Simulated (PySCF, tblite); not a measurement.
# C5H5N: protonation, part 3 of 4

tblite 0.8.0 and PySCF 2.14.0. Atoms count from 0. The steps go on from the part before.

## (25) Protonation: PBE0-D3(BJ)/def2-SVP

This step combines the energies above: geometries from PBE0-D3(BJ)/def2-SVP, zero-point and thermal terms from GFN2-xTB.

The job: settings as JSON, then the geometry in Å.

```
{"job": {"kind": "pa", "geom": {"xc": "PBE0", "basis": "def2-SVP", "d3": "d3bj", "grid": 1}, "level": {"xc": "PBE0", "basis": "def2-SVP", "d3": "d3bj"}}, "charge": 0, "multiplicity": 1}
C     -0.393772     1.126094     0.013397
C     -1.276421     0.065066    -0.173029
C     -0.760850    -1.231395    -0.185731
N      0.530741    -1.510024    -0.029030
C      1.367000    -0.490473     0.148674
C      0.959952     0.843837     0.178316
H     -0.755395     2.157389     0.030086
H     -2.346994     0.234786    -0.306862
H     -1.430554    -2.087438    -0.330563
H      2.425966    -0.744870     0.275708
H      1.691521     1.640866     0.327897
```

Output (the driver's rows laid out field by field):

```text
protonation site by site, PBE0-D3(BJ)/def2-SVP // PBE0-D3(BJ)/def2-SVP

row 1
  formula                 C5H6N
  charge                  1
  multiplicity            1
  smiles                  c1cc[nH+]cc1
  kept                    yes
  pieces                  1
  point_group             C2v
  atom                    3
  element                 N
  electronic              976.19
  enthalpy                949.52
  free_energy             917.59
  share_gas               1.0
```

It took 6.5 s on 1 thread of Arm Neoverse V1, shared host; peak memory 0.55 GiB.

Energy given off on adding a proton (kJ/mol, gas phase, 298 K for the thermal columns):

| site | product | electronic | enthalpy | free energy |
| --- | --- | --- | --- | --- |
| N3 | c1cc[nH+]cc1 | 976.2 | 949.5 | 917.6 |

## (26) Single point (C5H5N): BP86-D3(BJ)/def2-TZVP

Geometry: PBE0-D3(BJ)/def2-SVP.

Settings changed since step 25:

```diff
@@ -1,2 +1,2 @@
-{"job": {"kind": "pa", "geom": {"xc": "PBE0", "basis": "def2-SVP", "d3": "d3bj", "grid": 1}, "level": {"xc": "PBE0", "basis": "def2-SVP", "d3": "d3bj"}}, "charge": 0, "multiplicity": 1}
+{"job": {"kind": "sp", "xc": "BP86", "basis": "def2-TZVP", "d3": "d3bj", "grid": 2}, "charge": 0, "multiplicity": 1}
 C     -0.393772     1.126094     0.013397
```

Output:

```text
coarse grid: 9592 points
cycle   1  E = -248.3518978193  dE =  7.595e-01  |g| = 4.457e-01  |ddm| = 2.784e+00
cycle   2  E = -248.2916801742  dE =  6.022e-02  |g| = 6.668e-01  |ddm| = 1.715e+00
cycle   3  E = -248.4029094273  dE = -1.112e-01  |g| = 1.259e-01  |ddm| = 1.217e+00
cycle   4  E = -248.4050780603  dE = -2.169e-03  |g| = 7.174e-02  |ddm| = 1.236e-01
cycle   5  E = -248.4061474756  dE = -1.069e-03  |g| = 2.210e-02  |ddm| = 8.029e-02
cycle   6  E = -248.4062559854  dE = -1.085e-04  |g| = 1.060e-02  |ddm| = 2.859e-02
cycle   7  E = -248.4062867421  dE = -3.076e-05  |g| = 4.355e-04  |ddm| = 7.820e-03
cycle   8  E = -248.4062868124  dE = -7.028e-08  |g| = 3.494e-04  |ddm| = 6.738e-04
final grid: 93896 points
cycle   9  E = -248.3868473329  dE = -6.767e-05  |g| = 4.940e-03  |ddm| = 8.242e-02
cycle  10  E = -248.3868385481  dE =  8.785e-06  |g| = 7.612e-03  |ddm| = 1.386e-02
cycle  11  E = -248.3868522934  dE = -1.375e-05  |g| = 1.775e-03  |ddm| = 9.421e-03
cycle  12  E = -248.3868530153  dE = -7.219e-07  |g| = 5.976e-04  |ddm| = 1.726e-03
cycle  13  E = -248.3868530967  dE = -8.135e-08  |g| = 2.173e-04  |ddm| = 6.163e-04
cycle  14  E = -248.3868530825  dE =  1.420e-08  |g| = 5.372e-05  |ddm| = 2.087e-04
cycle  15  E = -248.3868531102  dE = -2.769e-08  |g| = 2.290e-05  |ddm| = 5.137e-05
cycle  16  E = -248.3868531103  dE = -1.410e-10  |g| = 5.215e-06  |ddm| = 2.014e-05
converged SCF energy = -248.3868531103
```

It took 24 s on 1 thread of Arm Neoverse V1, shared host; peak memory 0.49 GiB.

## (27) Single point (C5H6N+): BP86-D3(BJ)/def2-TZVP

Geometry: PBE0-D3(BJ)/def2-SVP.

The job: settings as JSON, then the geometry in Å.

```
{"job": {"kind": "sp", "xc": "BP86", "basis": "def2-TZVP", "d3": "d3bj", "grid": 2}, "charge": 1, "multiplicity": 1}
C     -0.384428     1.105021     0.008382
C     -1.280718     0.051351    -0.184110
C     -0.795960    -1.243399    -0.209808
N      0.522301    -1.456687    -0.049394
C      1.415352    -0.468421     0.137984
C      0.977637     0.842848     0.171043
H     -0.749058     2.135094     0.032011
H     -2.349608     0.228385    -0.313866
H     -1.426292    -2.122725    -0.355080
H      2.460452    -0.760634     0.256413
H      1.699131     1.647237     0.323136
H      0.862705    -2.418298    -0.071228
```

Output:

```text
coarse grid: 10216 points
cycle   1  E = -248.7341614802  dE =  1.047e+00  |g| = 3.936e-01  |ddm| = 2.811e+00
cycle   2  E = -248.5601823057  dE =  1.740e-01  |g| = 8.636e-01  |ddm| = 9.965e-01
cycle   3  E = -248.7691808117  dE = -2.090e-01  |g| = 1.660e-01  |ddm| = 7.471e-01
cycle   4  E = -248.7752858132  dE = -6.105e-03  |g| = 6.055e-02  |ddm| = 1.312e-01
cycle   5  E = -248.7761377413  dE = -8.519e-04  |g| = 1.893e-02  |ddm| = 4.438e-02
cycle   6  E = -248.7762184113  dE = -8.067e-05  |g| = 6.353e-03  |ddm| = 1.446e-02
cycle   7  E = -248.7762284094  dE = -9.998e-06  |g| = 5.659e-04  |ddm| = 4.087e-03
final grid: 99264 points
cycle   8  E = -248.7551467598  dE = -7.701e-05  |g| = 5.945e-03  |ddm| = 8.393e-02
cycle   9  E = -248.7551316344  dE =  1.513e-05  |g| = 9.902e-03  |ddm| = 8.706e-03
cycle  10  E = -248.7551528327  dE = -2.120e-05  |g| = 2.635e-03  |ddm| = 6.321e-03
cycle  11  E = -248.7551546475  dE = -1.815e-06  |g| = 5.403e-04  |ddm| = 2.100e-03
cycle  12  E = -248.7551547106  dE = -6.310e-08  |g| = 2.150e-04  |ddm| = 4.730e-04
cycle  13  E = -248.7551546908  dE =  1.982e-08  |g| = 5.355e-05  |ddm| = 1.498e-04
cycle  14  E = -248.7551547224  dE = -3.160e-08  |g| = 5.659e-06  |ddm| = 3.402e-05
cycle  15  E = -248.7551546915  dE =  3.095e-08  |g| = 5.689e-06  |ddm| = 7.139e-06
cycle  16  E = -248.7551547224  dE = -3.096e-08  |g| = 1.122e-06  |ddm| = 4.044e-06
cycle  17  E = -248.7551547224  dE =  3.411e-13  |g| = 3.570e-07  |ddm| = 9.310e-07
converged SCF energy = -248.7551547224
```

Run time: 29 s. Hardware: 1 thread of Arm Neoverse V1, shared host; peak memory 0.5 GiB.

## (28) Protonation: BP86-D3(BJ)/def2-TZVP

This step combines the energies above: geometries from PBE0-D3(BJ)/def2-SVP, zero-point and thermal terms from GFN2-xTB.

The job: settings as JSON, then the geometry in Å.

```
{"job": {"kind": "pa", "geom": {"xc": "PBE0", "basis": "def2-SVP", "d3": "d3bj", "grid": 1}, "level": {"xc": "BP86", "basis": "def2-TZVP", "d3": "d3bj"}}, "charge": 0, "multiplicity": 1}
C     -0.393772     1.126094     0.013397
C     -1.276421     0.065066    -0.173029
C     -0.760850    -1.231395    -0.185731
N      0.530741    -1.510024    -0.029030
C      1.367000    -0.490473     0.148674
C      0.959952     0.843837     0.178316
H     -0.755395     2.157389     0.030086
H     -2.346994     0.234786    -0.306862
H     -1.430554    -2.087438    -0.330563
H      2.425966    -0.744870     0.275708
H      1.691521     1.640866     0.327897
```

Output (the driver's rows laid out field by field):

```text
protonation site by site, BP86-D3(BJ)/def2-TZVP // PBE0-D3(BJ)/def2-SVP

row 1
  formula                 C5H6N
  charge                  1
  multiplicity            1
  smiles                  c1cc[nH+]cc1
  kept                    yes
  pieces                  1
  point_group             C2v
  atom                    3
  element                 N
  electronic              966.98
  enthalpy                940.31
  free_energy             908.38
  share_gas               1.0
```

Wall time 53 s (1 thread of Arm Neoverse V1, shared host); peak memory 0.5 GiB.

Energy given off on adding a proton (kJ/mol, gas phase, 298 K for the thermal columns):

| site | product | electronic | enthalpy | free energy |
| --- | --- | --- | --- | --- |
| N3 | c1cc[nH+]cc1 | 967.0 | 940.3 | 908.4 |

## (29) Single point (C₅H₅N): M06/def2-TZVP

Geometry: PBE0-D3(BJ)/def2-SVP.

Settings changed since step 28:

```diff
@@ -1,2 +1,2 @@
-{"job": {"kind": "pa", "geom": {"xc": "PBE0", "basis": "def2-SVP", "d3": "d3bj", "grid": 1}, "level": {"xc": "BP86", "basis": "def2-TZVP", "d3": "d3bj"}}, "charge": 0, "multiplicity": 1}
+{"job": {"kind": "sp", "xc": "M06", "basis": "def2-TZVP", "grid": 3}, "charge": 0, "multiplicity": 1}
 C     -0.393772     1.126094     0.013397
```

Output:

```text
coarse grid: 43384 points
cycle   1  E = -248.1449201608  dE =  1.026e+00  |g| = 3.600e-01  |ddm| = 2.829e+00
cycle   2  E = -248.1383104328  dE =  6.610e-03  |g| = 4.260e-01  |ddm| = 1.048e+00
cycle   3  E = -248.1799712382  dE = -4.166e-02  |g| = 7.860e-02  |ddm| = 5.965e-01
cycle   4  E = -248.1805984773  dE = -6.272e-04  |g| = 5.167e-02  |ddm| = 8.136e-02
cycle   5  E = -248.1811949163  dE = -5.964e-04  |g| = 1.257e-02  |ddm| = 5.409e-02
cycle   6  E = -248.1812313625  dE = -3.645e-05  |g| = 5.025e-03  |ddm| = 1.605e-02
cycle   7  E = -248.1812375252  dE = -6.163e-06  |g| = 1.166e-03  |ddm| = 4.572e-03
final grid: 133536 points
cycle   8  E = -248.1809603352  dE = -5.009e-06  |g| = 1.843e-03  |ddm| = 1.917e-02
cycle   9  E = -248.1809590503  dE =  1.285e-06  |g| = 2.846e-03  |ddm| = 4.307e-03
cycle  10  E = -248.1809611883  dE = -2.138e-06  |g| = 3.649e-04  |ddm| = 2.397e-03
cycle  11  E = -248.1809612083  dE = -1.993e-08  |g| = 2.197e-04  |ddm| = 4.828e-04
cycle  12  E = -248.1809612185  dE = -1.027e-08  |g| = 4.016e-05  |ddm| = 2.143e-04
cycle  13  E = -248.1809612189  dE = -3.200e-10  |g| = 1.383e-05  |ddm| = 6.262e-05
converged SCF energy = -248.1809612189
```

It took 23 s on 1 thread of Arm Neoverse V1, shared host; peak memory 0.72 GiB.

## (30) Single point (C₅H₆N+): M06/def2-TZVP

Geometry: PBE0-D3(BJ)/def2-SVP.

The job: settings as JSON, then the geometry in Å.

```
{"job": {"kind": "sp", "xc": "M06", "basis": "def2-TZVP", "grid": 3}, "charge": 1, "multiplicity": 1}
C     -0.384428     1.105021     0.008382
C     -1.280718     0.051351    -0.184110
C     -0.795960    -1.243399    -0.209808
N      0.522301    -1.456687    -0.049394
C      1.415352    -0.468421     0.137984
C      0.977637     0.842848     0.171043
H     -0.749058     2.135094     0.032011
H     -2.349608     0.228385    -0.313866
H     -1.426292    -2.122725    -0.355080
H      2.460452    -0.760634     0.256413
H      1.699131     1.647237     0.323136
H      0.862705    -2.418298    -0.071228
```

Output:

```text
coarse grid: 45856 points
cycle   1  E = -248.5146406299  dE =  1.353e+00  |g| = 3.343e-01  |ddm| = 2.864e+00
cycle   2  E = -248.4664655167  dE =  4.818e-02  |g| = 5.538e-01  |ddm| = 7.611e-01
cycle   3  E = -248.5464263250  dE = -7.996e-02  |g| = 5.890e-02  |ddm| = 4.355e-01
cycle   4  E = -248.5468940989  dE = -4.678e-04  |g| = 4.049e-02  |ddm| = 8.169e-02
cycle   5  E = -248.5472611137  dE = -3.670e-04  |g| = 6.424e-03  |ddm| = 2.763e-02
cycle   6  E = -248.5472705236  dE = -9.410e-06  |g| = 2.458e-03  |ddm| = 7.992e-03
final grid: 143344 points
cycle   7  E = -248.5469957529  dE = -7.452e-06  |g| = 3.630e-03  |ddm| = 2.190e-02
cycle   8  E = -248.5469924697  dE =  3.283e-06  |g| = 5.031e-03  |ddm| = 6.318e-03
cycle   9  E = -248.5469988358  dE = -6.366e-06  |g| = 7.863e-04  |ddm| = 3.637e-03
cycle  10  E = -248.5469989828  dE = -1.470e-07  |g| = 1.775e-04  |ddm| = 5.607e-04
cycle  11  E = -248.5469989891  dE = -6.331e-09  |g| = 7.830e-05  |ddm| = 1.838e-04
converged SCF energy = -248.5469989891
```

It took 22 s on 1 thread of Arm Neoverse V1, shared host; peak memory 0.75 GiB.

## (31) Protonation: M06/def2-TZVP

This step combines the energies above: geometries from PBE0-D3(BJ)/def2-SVP, zero-point and thermal terms from GFN2-xTB.

The job: settings as JSON, then the geometry in Å.

```
{"job": {"kind": "pa", "geom": {"xc": "PBE0", "basis": "def2-SVP", "d3": "d3bj", "grid": 1}, "level": {"xc": "M06", "basis": "def2-TZVP", "grid": 3}}, "charge": 0, "multiplicity": 1}
C     -0.393772     1.126094     0.013397
C     -1.276421     0.065066    -0.173029
C     -0.760850    -1.231395    -0.185731
N      0.530741    -1.510024    -0.029030
C      1.367000    -0.490473     0.148674
C      0.959952     0.843837     0.178316
H     -0.755395     2.157389     0.030086
H     -2.346994     0.234786    -0.306862
H     -1.430554    -2.087438    -0.330563
H      2.425966    -0.744870     0.275708
H      1.691521     1.640866     0.327897
```

Output (the driver's rows laid out field by field):

```text
protonation site by site, M06/def2-TZVP // PBE0-D3(BJ)/def2-SVP

row 1
  formula                 C5H6N
  charge                  1
  multiplicity            1
  smiles                  c1cc[nH+]cc1
  kept                    yes
  pieces                  1
  point_group             C2v
  atom                    3
  element                 N
  electronic              961.03
  enthalpy                934.37
  free_energy             902.43
  share_gas               1.0
```

Wall time 46 s (1 thread of Arm Neoverse V1, shared host); peak memory 0.75 GiB.

Energy given off on adding a proton (kJ/mol, gas phase, 298 K for the thermal columns):

| site | product | electronic | enthalpy | free energy |
| --- | --- | --- | --- | --- |
| N3 | c1cc[nH+]cc1 | 961.0 | 934.4 | 902.4 |

## (32) Single point (C5H5N): PBE0-D3(BJ)/6-31+G*

Geometry: PBE0-D3(BJ)/def2-SVP.

Settings changed since step 31:

```diff
@@ -1,2 +1,2 @@
-{"job": {"kind": "pa", "geom": {"xc": "PBE0", "basis": "def2-SVP", "d3": "d3bj", "grid": 1}, "level": {"xc": "M06", "basis": "def2-TZVP", "grid": 3}}, "charge": 0, "multiplicity": 1}
+{"job": {"kind": "sp", "xc": "PBE0", "basis": "6-31+G*", "d3": "d3bj", "grid": 2}, "charge": 0, "multiplicity": 1}
 C     -0.393772     1.126094     0.013397
```

Output:

```text
coarse grid: 9592 points
cycle   1  E = -248.0309311851  dE =  9.868e-01  |g| = 2.915e-01  |ddm| = 4.065e+00
cycle   2  E = -248.0280601542  dE =  2.871e-03  |g| = 3.354e-01  |ddm| = 2.267e+00
cycle   3  E = -248.0550436631  dE = -2.698e-02  |g| = 6.609e-02  |ddm| = 1.355e+00
cycle   4  E = -248.0557297236  dE = -6.861e-04  |g| = 3.352e-02  |ddm| = 1.081e-01
cycle   5  E = -248.0559979872  dE = -2.683e-04  |g| = 8.392e-03  |ddm| = 9.596e-02
cycle   6  E = -248.0560163382  dE = -1.835e-05  |g| = 3.139e-03  |ddm| = 2.309e-02
cycle   7  E = -248.0560189135  dE = -2.575e-06  |g| = 2.715e-04  |ddm| = 7.347e-03
final grid: 93896 points
cycle   8  E = -248.0024071819  dE = -2.294e-05  |g| = 6.159e-03  |ddm| = 6.194e-02
cycle   9  E = -248.0024060196  dE =  1.162e-06  |g| = 6.753e-03  |ddm| = 4.344e-02
cycle  10  E = -248.0024178956  dE = -1.188e-05  |g| = 1.105e-03  |ddm| = 2.114e-02
cycle  11  E = -248.0024181742  dE = -2.786e-07  |g| = 3.147e-04  |ddm| = 2.190e-03
cycle  12  E = -248.0024181980  dE = -2.372e-08  |g| = 6.161e-05  |ddm| = 9.211e-04
cycle  13  E = -248.0024181986  dE = -6.587e-10  |g| = 3.072e-05  |ddm| = 1.449e-04
converged SCF energy = -248.0024181986
```

Run time: 3.6 s. Hardware: 1 thread of Arm Neoverse V1, shared host; peak memory 0.55 GiB.

## (33) Single point (C5H6N+): PBE0-D3(BJ)/6-31+G*

Geometry: PBE0-D3(BJ)/def2-SVP.

The job: settings as JSON, then the geometry in Å.

```
{"job": {"kind": "sp", "xc": "PBE0", "basis": "6-31+G*", "d3": "d3bj", "grid": 2}, "charge": 1, "multiplicity": 1}
C     -0.384428     1.105021     0.008382
C     -1.280718     0.051351    -0.184110
C     -0.795960    -1.243399    -0.209808
N      0.522301    -1.456687    -0.049394
C      1.415352    -0.468421     0.137984
C      0.977637     0.842848     0.171043
H     -0.749058     2.135094     0.032011
H     -2.349608     0.228385    -0.313866
H     -1.426292    -2.122725    -0.355080
H      2.460452    -0.760634     0.256413
H      1.699131     1.647237     0.323136
H      0.862705    -2.418298    -0.071228
```

Output:

```text
coarse grid: 10216 points
cycle   1  E = -248.3929772767  dE =  1.323e+00  |g| = 3.078e-01  |ddm| = 3.951e+00
cycle   2  E = -248.3436792814  dE =  4.930e-02  |g| = 5.390e-01  |ddm| = 1.127e+00
cycle   3  E = -248.4228800621  dE = -7.920e-02  |g| = 4.053e-02  |ddm| = 6.228e-01
cycle   4  E = -248.4230588906  dE = -1.788e-04  |g| = 3.060e-02  |ddm| = 8.668e-02
cycle   5  E = -248.4232877420  dE = -2.289e-04  |g| = 3.870e-03  |ddm| = 3.508e-02
cycle   6  E = -248.4232919612  dE = -4.219e-06  |g| = 1.075e-03  |ddm| = 8.940e-03
final grid: 99264 points
cycle   7  E = -248.3683084804  dE = -2.612e-05  |g| = 5.684e-03  |ddm| = 5.946e-02
cycle   8  E = -248.3683079048  dE =  5.757e-07  |g| = 6.170e-03  |ddm| = 1.863e-02
cycle   9  E = -248.3683170938  dE = -9.189e-06  |g| = 1.234e-03  |ddm| = 1.004e-02
cycle  10  E = -248.3683174679  dE = -3.741e-07  |g| = 3.107e-04  |ddm| = 1.575e-03
cycle  11  E = -248.3683174923  dE = -2.435e-08  |g| = 5.941e-05  |ddm| = 5.794e-04
cycle  12  E = -248.3683174928  dE = -5.369e-10  |g| = 3.025e-05  |ddm| = 8.602e-05
converged SCF energy = -248.3683174928
```

It took 3.8 s on 1 thread of Arm Neoverse V1, shared host; peak memory 0.56 GiB.

## (34) Protonation: PBE0-D3(BJ)/6-31+G*

This step combines the energies above: geometries from PBE0-D3(BJ)/def2-SVP, zero-point and thermal terms from GFN2-xTB.

The job: settings as JSON, then the geometry in Å.

```
{"job": {"kind": "pa", "geom": {"xc": "PBE0", "basis": "def2-SVP", "d3": "d3bj", "grid": 1}, "level": {"xc": "PBE0", "basis": "6-31+G*", "d3": "d3bj"}}, "charge": 0, "multiplicity": 1}
C     -0.393772     1.126094     0.013397
C     -1.276421     0.065066    -0.173029
C     -0.760850    -1.231395    -0.185731
N      0.530741    -1.510024    -0.029030
C      1.367000    -0.490473     0.148674
C      0.959952     0.843837     0.178316
H     -0.755395     2.157389     0.030086
H     -2.346994     0.234786    -0.306862
H     -1.430554    -2.087438    -0.330563
H      2.425966    -0.744870     0.275708
H      1.691521     1.640866     0.327897
```

Output (the driver's rows laid out field by field):

```text
protonation site by site, PBE0-D3(BJ)/6-31+G* // PBE0-D3(BJ)/def2-SVP

row 1
  formula                 C5H6N
  charge                  1
  multiplicity            1
  smiles                  c1cc[nH+]cc1
  kept                    yes
  pieces                  1
  point_group             C2v
  atom                    3
  element                 N
  electronic              960.67
  enthalpy                934.0
  free_energy             902.07
  share_gas               1.0
```

Wall time 7.5 s (1 thread of Arm Neoverse V1, shared host); peak memory 0.56 GiB.

Energy given off on adding a proton (kJ/mol, gas phase, 298 K for the thermal columns):

| site | product | electronic | enthalpy | free energy |
| --- | --- | --- | --- | --- |
| N3 | c1cc[nH+]cc1 | 960.7 | 934.0 | 902.1 |

## (35) Single point (C₅H₅N): CAM-B3LYP-D3(BJ)/def2-TZVP

Geometry: PBE0-D3(BJ)/def2-SVP.

Settings changed since step 34:

```diff
@@ -1,2 +1,2 @@
-{"job": {"kind": "pa", "geom": {"xc": "PBE0", "basis": "def2-SVP", "d3": "d3bj", "grid": 1}, "level": {"xc": "PBE0", "basis": "6-31+G*", "d3": "d3bj"}}, "charge": 0, "multiplicity": 1}
+{"job": {"kind": "sp", "xc": "CAM-B3LYP", "basis": "def2-TZVP", "d3": "d3bj", "grid": 2}, "charge": 0, "multiplicity": 1}
 C     -0.393772     1.126094     0.013397
```

Output:

```text
coarse grid: 9592 points
cycle   1  E = -248.2243242216  dE =  1.125e+00  |g| = 3.189e-01  |ddm| = 2.707e+00
cycle   2  E = -248.2317556547  dE = -7.431e-03  |g| = 3.186e-01  |ddm| = 7.264e-01
cycle   3  E = -248.2516469827  dE = -1.989e-02  |g| = 6.301e-02  |ddm| = 3.413e-01
cycle   4  E = -248.2522939121  dE = -6.469e-04  |g| = 3.034e-02  |ddm| = 8.499e-02
cycle   5  E = -248.2525077891  dE = -2.139e-04  |g| = 7.120e-03  |ddm| = 2.663e-02
cycle   6  E = -248.2525210074  dE = -1.322e-05  |g| = 1.942e-03  |ddm| = 1.126e-02
cycle   7  E = -248.2525220504  dE = -1.043e-06  |g| = 6.037e-04  |ddm| = 2.360e-03
final grid: 93896 points
cycle   8  E = -248.2450348339  dE = -3.036e-05  |g| = 3.330e-03  |ddm| = 4.522e-02
cycle   9  E = -248.2450357685  dE = -9.347e-07  |g| = 2.697e-03  |ddm| = 6.735e-03
cycle  10  E = -248.2450374825  dE = -1.714e-06  |g| = 3.397e-04  |ddm| = 2.569e-03
cycle  11  E = -248.2450374965  dE = -1.396e-08  |g| = 2.497e-04  |ddm| = 5.298e-04
cycle  12  E = -248.2450375099  dE = -1.345e-08  |g| = 3.467e-05  |ddm| = 2.304e-04
cycle  13  E = -248.2450375102  dE = -2.930e-10  |g| = 9.189e-06  |ddm| = 5.980e-05
converged SCF energy = -248.2450375102
```

Run time: 11 s. Hardware: 1 thread of Arm Neoverse V1, shared host; peak memory 0.76 GiB.

## (36) Single point (C5H6N+): CAM-B3LYP-D3(BJ)/def2-TZVP

Geometry: PBE0-D3(BJ)/def2-SVP.

The job: settings as JSON, then the geometry in Å.

```
{"job": {"kind": "sp", "xc": "CAM-B3LYP", "basis": "def2-TZVP", "d3": "d3bj", "grid": 2}, "charge": 1, "multiplicity": 1}
C     -0.384428     1.105021     0.008382
C     -1.280718     0.051351    -0.184110
C     -0.795960    -1.243399    -0.209808
N      0.522301    -1.456687    -0.049394
C      1.415352    -0.468421     0.137984
C      0.977637     0.842848     0.171043
H     -0.749058     2.135094     0.032011
H     -2.349608     0.228385    -0.313866
H     -1.426292    -2.122725    -0.355080
H      2.460452    -0.760634     0.256413
H      1.699131     1.647237     0.323136
H      0.862705    -2.418298    -0.071228
```

Output:

```text
coarse grid: 10216 points
cycle   1  E = -248.5851044048  dE =  1.488e+00  |g| = 3.347e-01  |ddm| = 2.716e+00
cycle   2  E = -248.5823755528  dE =  2.729e-03  |g| = 4.010e-01  |ddm| = 6.031e-01
cycle   3  E = -248.6206117616  dE = -3.824e-02  |g| = 4.941e-02  |ddm| = 2.620e-01
cycle   4  E = -248.6210758787  dE = -4.641e-04  |g| = 2.305e-02  |ddm| = 6.272e-02
cycle   5  E = -248.6211874346  dE = -1.116e-04  |g| = 4.138e-03  |ddm| = 1.699e-02
cycle   6  E = -248.6211914325  dE = -3.998e-06  |g| = 8.687e-04  |ddm| = 4.431e-03
final grid: 99264 points
cycle   7  E = -248.6123940785  dE = -3.763e-05  |g| = 4.559e-03  |ddm| = 5.011e-02
cycle   8  E = -248.6123947623  dE = -6.838e-07  |g| = 4.405e-03  |ddm| = 5.553e-03
cycle   9  E = -248.6123986226  dE = -3.860e-06  |g| = 6.590e-04  |ddm| = 2.243e-03
cycle  10  E = -248.6123987059  dE = -8.324e-08  |g| = 2.763e-04  |ddm| = 5.165e-04
cycle  11  E = -248.6123987231  dE = -1.717e-08  |g| = 5.740e-05  |ddm| = 2.286e-04
cycle  12  E = -248.6123987238  dE = -7.518e-10  |g| = 2.421e-05  |ddm| = 5.478e-05
converged SCF energy = -248.6123987238
```

It took 12 s on 1 thread of Arm Neoverse V1, shared host; peak memory 0.77 GiB.

(Part 3 of 4 ends here.)
